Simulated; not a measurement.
How the lattice parameter a of TlInTe₂ (I4/mcm, No. 140) moves with the method

No measured value is used here.

**Question.** Put these levels in order of the lattice parameter a that they give for TlInTe₂ (I4/mcm, No. 140), smallest first: LDA, PBE, PBE-D3(BJ), r²SCAN+rVV10.

**Answer.** LDA (8.286 Å), PBE-D3(BJ) (8.447 Å), r²SCAN+rVV10 (8.523 Å), PBE (8.710 Å)

Density-functional levels without +SOC have no spin–orbit coupling. PBE: in this solid of InTe₂ chains with Tl between them, the relaxed cell lies over 5 % above the published volume, where the minimum can be shallow. PBE: the cell comes from a level without a dispersion term, which matters for the spacing of layers, chains or molecules. PBE-D3(BJ): a distance lies near a switch of the dispersion term, which can move the cell. LDA: LDA has no dispersion term either, though it tends to give short spacings of layers, chains or molecules. Cutoffs differ between the levels. The program's density-functional and Hartree–Fock values are scalar-relativistic unless marked +SOC, with PAW data made under PBE.
